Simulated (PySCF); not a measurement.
Telling isomers of C4H5FO apart by NMR

Theory: shielding tensors at PBE0/pcSseg-1 (GIAO), couplings computed with B3LYP/pcJ-1 (spin–dipole term left out of most H,H and C,H couplings), geometry: PBE0-D3(BJ)/def2-SVP, in PySCF (single conformer, non-relativistic, one averaged value for each set of equivalent atoms, gas phase).

Referencing at the same level of theory: 1H (31.27 ppm) and 13C (184.41 ppm) vs TMS. Multiplet labels drop J under 1 Hz and among equivalent protons, and merge close values. Unscaled 3J(H,H) run several per cent high. Vicinal couplings that depend on rotamer populations or ring flexing (ring, CH–CH, X–H and H–F types) are those of the one conformer. One-bond C–F couplings are unscaled and too large by tens of Hz. Shifts are as computed. Against solution values, carbons near 30 ppm lie about +2 ppm off and those near 130 ppm about +5 ppm (rms about the fit 1.9 ppm; single classes can miss by 10 ppm). Of 1328 compounds with measured shifts, 309 miss one by over three times the rms of a fit or turn the order of signals round; such compounds aren't used in these exercises. Signals without a measured value on file couldn't be tested in this way; 1H shifts scatter by 0.2 ppm about their fit, and single ones miss by 0.5 ppm.

(1) Tabulate the signals of `O=C1CC(F)C1`, `C=C(C=O)CF` and their relative energies.

(2) What is the quickest way to tell O=C1CC(F)C1 from C=C(C=O)CF?

Results:

(1) 
```json
{"SMILES": "O=C1CC(F)C1", "carbon types": "1×C 1×CH 2×CH2", "δC": "201.9, 78.0, 56.3", "δH": "5.01 (m, 1H), 3.33 (m, 2H), 3.09 (m, 2H)", "E rel. (kcal/mol)": "0.0"}
{"SMILES": "C=C(C=O)CF", "carbon types": "1×C 1×CH 2×CH2", "δC": "195.3, 154.5, 139.8, 82.4", "δH": "9.55 (d, 1H), 6.78 (tdd, 1H), 6.27 (dtd, 1H), 5.19 (dt, 2H)", "E rel. (kcal/mol)": "4.5"}
```

Energies are electronic energies at PBE0/pcSseg-1 on these geometries, without zero-point or thermal terms, each for the one conformer computed, which needn't be the lowest.

(2) Count the carbon signals: 3 against 4. The first has an sp3 CH bonded to F at 78.0 ppm, the second an aldehyde carbonyl carbon (CH) at 195.3 ppm. Their most deshielded carbons lie at 201.9 and 195.3 ppm. In the proton spectra the most deshielded non-exchanging signals are 5.01 (m, 1H) and 9.55 (d, J = 5.0 Hz, 1H).

Wall times with 11 atoms in the input: PBE0/pcSseg-1 NMR shielding (2 runs), 8.7 to 18 s each; B3LYP/pcJ-1 indirect spin-spin coupling (2 runs), 23 to 36 s each. They ran on one thread (processor not recorded). Each time covers all that its run computed.
